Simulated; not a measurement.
We consider CsCl-type TlCl, described by PBE (PAW).

A relaxed, unreconstructed slab of the (110) face has 12 atoms, two equal faces of 21.482 Å² each and an energy of -75153.3615 eV. A bulk cell of 4 atoms with the same orientation and in-plane k mesh has -25051.2222 eV. Energies are extrapolated to zero smearing.

Numerical settings: plane-wave cutoff 500 eV, 8×6×1 k mesh (along the axes of the cell as run), gaussian smearing 0.02 eV, scalar-relativistic PAW data made under PBE.

Worked out: γ = (E_slab − N E_bulk per atom)/2A = [-75153.3615 − 12 × (-25051.2222/4)]/(2 × 21.482) = 0.0071 eV/Å². With 16.022 J/m² per eV/Å² this is 0.11 J/m², or 0.15 eV per surface cell and face.

The program is a first-principles code.
